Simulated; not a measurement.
Program: an electronic-structure code.

The input (input.yaml):

```yaml
crystal:
  periodic: [false, false, false]
  atoms:
    - { symbol: "N", position_ang: [-1.680625, -0.35385, 0.460726] }
    - { symbol: C, position_ang: [-0.313422, -0.770817, 0.349463] }
    - { symbol: C, position_ang: [0.783704, 0.100432, 0.884116] }
    - { symbol: C, position_ang: [0.716074, -0.144606, -0.615403] }
    - { symbol: S, position_ang: [0.116439, 1.143594, -1.718854] }
    - { symbol: H, position_ang: [-1.751812, 0.648116, 0.234349] }
    - { symbol: H, position_ang: [-2.24768, -0.836888, -0.249715] }
    - { symbol: H, position_ang: [-0.189579, -1.858321, 0.493981] }
    - { symbol: H, position_ang: [0.493753, 1.103437, 1.238579] }
    - { symbol: H, position_ang: [1.615802, -0.354475, 1.444869] }
    - { symbol: H, position_ang: [1.472318, -0.81642, -1.056199] }
    - { symbol: H, position_ang: [1.061829, 2.084699, -1.431812] }
basis:
  gaussian: { orbitals: def2-SVP }
hamiltonian:
  xc: pbe
  dispersion: d4
neb:
  order_check: false
  images: 5
  f_tol: 0.05
  max_iterations: 8
  initial_path: linear
  final_atoms:
    - { symbol: "N", position_ang: [-1.61227227, -0.23273783, 0.34601384] }
    - { symbol: C, position_ang: [-0.25967218, -0.70783308, 0.29624787] }
    - { symbol: C, position_ang: [0.81540349, -0.00729857, 1.07380119] }
    - { symbol: C, position_ang: [0.87863863, 0.01583621, -0.44642037] }
    - { symbol: S, position_ang: [0.54927495, 1.60009384, -1.23233342] }
    - { symbol: H, position_ang: [-1.60786647, 0.79493782, 0.26854009] }
    - { symbol: H, position_ang: [-2.12108207, -0.56570536, -0.48506336] }
    - { symbol: H, position_ang: [-0.19540401, -1.80958099, 0.25988041] }
    - { symbol: H, position_ang: [0.53595055, 0.9318134, 1.58009588] }
    - { symbol: H, position_ang: [1.57176582, -0.59934993, 1.61234685] }
    - { symbol: H, position_ang: [1.66283196, -0.5913713, -0.93006948] }
    - { symbol: H, position_ang: [-0.14076741, 1.11609679, -2.30893949] }
  relax_end_points: true
```

Command:

```bash
$ dft run input.yaml --threads 2 --pin off --max-ram 3072MiB --backend cpu --events-out ev --progress --plain --runs-dir out
```

Question: What does the program answer?

Answer: The input was rejected before any iteration.

```
Error: invalid value for `basis.gaussian`: such a run doesn't read neb.relax_end_points; remove what it names
```

The PBE-D4/def2-SVP path search behind this (12 atoms in its input) lasted 0.03 s of wall time on 2 threads of Arm Neoverse V1. The host was shared, so the time is rough. The program was a development build.
